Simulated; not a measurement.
Computed with an electronic-structure code on PBE0-D4/def2-TZVP structures; ΔE is electronic, products minus reactants. CCSD(T)/CBS is the MP2 limit (def2-TZVPP, def2-QZVPP) plus CCSD(T) − MP2 in def2-TZVPP, frozen cores. This one scheme is used for every species. DFT in def2-TZVPP. One conformer a species, not always the lowest.

`C=CC(=C)N` + H–F → `C=CC(=C)F` + NH₃  (substitution at a C–N bond)

`C=CC(=C)N`:

```xyz
12

C     0.958   -0.092   -1.683
C     0.673    0.525   -0.539
C    -0.293    0.070    0.458
C    -0.620    0.868    1.486
N    -0.874   -1.171    0.238
H     1.696    0.313   -2.365
H     0.452   -0.999   -1.994
H     1.182    1.450   -0.289
H    -0.199    1.861    1.560
H    -1.331    0.564    2.245
H    -0.245   -1.864   -0.136
H    -1.399   -1.527    1.020
```

H–F:

Cartesian coordinates in Å:
```
F -0.104 0.448 0.006
H 0.104 -0.448 -0.006
```

`C=CC(=C)F`:

Cartesian coordinates in Å:
```
C 0.719 -0.109 -1.683
C 0.545 0.283 -0.424
C -0.491 -0.225 0.452
C -0.701 0.137 1.712
F -1.288 -1.148 -0.110
H 1.512 0.306 -2.292
H 0.075 -0.854 -2.135
H 1.195 1.029 0.020
H -1.503 -0.298 2.293
H -0.062 0.879 2.168
```

NH₃:

Cartesian coordinates in Å:
```
N 0.212 0.182 0.033
H -0.075 0.114 -0.935
H 0.466 -0.751 0.334
H -0.604 0.455 0.567
```

**Question.** Is it downhill or uphill in electronic energy at CCSD(T)/CBS, and by how much? (Best estimate.)

**Answer.** Computed: Uphill: ΔE = +0.27 eV.

**Question.** What do these levels give: revPBE-D4, B2PLYP, BLYP, CCSD/def2-SVP, MP2/def2-QZVPP, MP2/CBS(def2)? (Best estimate.)

**Answer.** The program gave: revPBE-D4 0.27, B2PLYP 0.18, BLYP 0.06, CCSD/def2-SVP 0.17, MP2/def2-QZVPP 0.37, MP2/CBS(def2) 0.39 eV.

Largest T1 diagnostic among the species: 0.012.

The D4 term adds +0.08 eV with B3LYP and +0.04 eV with PBE0; it sums over pairs of atoms, weighted by their polarisabilities, and B3LYP, whose exchange is more repulsive, gets the larger term. In def2-TZVPP, CCSD(T) changes the Hartree–Fock value by +0.17 eV (the triples alone add +0.02 eV) and MP2 changes it by +0.28 eV. From r2SCAN to r2SCAN0 (25 % exact exchange), in def2-TZVPP and without D4, ΔE moves by +0.04 eV.

B3LYP here is the variant with VWN-RPA as its local correlation; programs differ in this.

Wall-clock times of runs on species here (2 to 12 atoms): revPBE-D4/def2-TZVPP single point (4 runs), 0.15 to 1.5 s each on 2 to 4 threads; PBE-D4/def2-TZVPP single point (4 runs), 0.2 to 1.8 s each on 2 to 4 threads; CCSD(T)/def2-SVP single point (4 runs), 0.15 to 3.6 s each on 2 to 4 threads; PBE0-D4/def2-TZVP relaxation (4 runs), 0.76 to 15 s each on 2 to 4 threads; MP2/def2-QZVPP single point (2 runs), 18 s each on 4 threads; PBE0-D4/def2-TZVP vibrational analysis (4 runs), 1.2 to 99 s each on 2 to 4 threads. They ran on AMD EPYC 7R13 or Arm Neoverse V1 (where recorded). Some hosts were shared, and the program was a development build.
